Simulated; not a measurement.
```yaml
crystal:
  periodic: [false, false, false]
  atoms:
    - {symbol: C, position_ang: [-0.759029, 2.042952, -1.520873]}
    - {symbol: C, position_ang: [-0.502280, 1.414037, -0.374132]}
    - {symbol: C, position_ang: [-0.026809, 0.051100, -0.276888]}
    - {symbol: C, position_ang: [0.227078, -0.570345, 0.876574]}
    - {symbol: C, position_ang: [0.715635, -1.968284, 1.005498]}
    - {symbol: H, position_ang: [-0.620180, 1.549282, -2.477430]}
    - {symbol: H, position_ang: [-1.114330, 3.065719, -1.540761]}
    - {symbol: H, position_ang: [-0.652531, 1.940143, 0.566675]}
    - {symbol: H, position_ang: [0.126671, -0.482387, -1.213983]}
    - {symbol: H, position_ang: [0.067760, -0.021190, 1.803634]}
    - {symbol: H, position_ang: [0.017500, -2.578233, 1.588433]}
    - {symbol: H, position_ang: [0.846496, -2.438444, 0.029122]}
    - {symbol: H, position_ang: [1.674007, -2.004340, 1.534152]}
basis:
  gaussian: {orbitals: "6-31G*", final_grid: {core_spheres: 1, valence_spheres: 1, degree: 3}}
magnetization: {spin_polarized: true, initial_magnetization: 2}
hamiltonian: {xc: {name: r2SCAN}}
correlation: {electrons: outside_noble_gas}
accuracy: high
scf: {lower_state_search: full}
```

```sh
$ dft run in.yaml --threads 4 --pin off --events-out ev --progress --plain --max-ram 10444MiB
```

Problem. How does the program answer? (Best estimate.)

Solution. The calculation gave: The program refused the input.
```
Error: invalid value for `correlation`: name a method or an active space
```
